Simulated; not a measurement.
Compare A (`C/C=C1\CS1`) with its isomer B (`C#CSCC`).

Computed with an electronic-structure code on PBE0-D4/def2-TZVP structures; ΔE is electronic, products minus reactants. CBS: MP2 limit from def2 TZ/QZ plus the TZ coupled-cluster correction, frozen cores. DFT in def2-TZVPP. B3LYP here is the variant with VWN-RPA as its local correlation; programs differ in this. Each species was taken in one conformer, which may not be the lowest.

(1) Which isomer does CCSD(T)/CBS put lower? Give the gap. (Best estimate.)

(2) Give E(B) − E(A) in kJ/mol with PBE-D4, CCSD(T)/def2-SVP, B3LYP-D4, HF/def2-TZVPP, ωB97M-V, BLYP-D4, CCSD/def2-TZVPP. (Estimate.)

(3) Does the order hold for the free energy at 298.15 K (harmonic terms from PBE0-D4)? (Best estimate.)

Largest T1 diagnostic: 0.012.

Results:

(1) The program gave: A, by 43.6 kJ/mol.

(2) Computed: PBE-D4 67.6, CCSD(T)/def2-SVP 53.0, B3LYP-D4 48.2, HF/def2-TZVPP 31.3, ωB97M-V 49.7, BLYP-D4 45.5, CCSD/def2-TZVPP 43.2. None reverses the order clearly.

(3) The program gave: Yes: G(B) − G(A) = +36.6 kJ/mol, for one conformer each.

In def2-TZVPP, CCSD(T) changes the Hartree–Fock value by +13.7 kJ/mol (the triples alone add +1.8 kJ/mol) and MP2 changes it by +12.6 kJ/mol. At CCSD(T), def2-SVP lies +9.4 kJ/mol from the extrapolated value and def2-TZVPP +1.4 kJ/mol.

Wall-clock times of runs on species here (11 atoms): BLYP-D4/def2-TZVPP single point (2 runs), 2.1 to 2.7 s each; CCSD(T)/def2-SVP single point (2 runs), 4.3 to 6 s each; wB97M-V/def2-TZVPP single point (2 runs), 11 to 14 s each; PBE0-D4/def2-TZVP vibrational analysis (2 runs), 2.4 min each. They ran on 4 threads of Arm Neoverse V1. The hosts were shared, so the times are rough. The program was a development build.
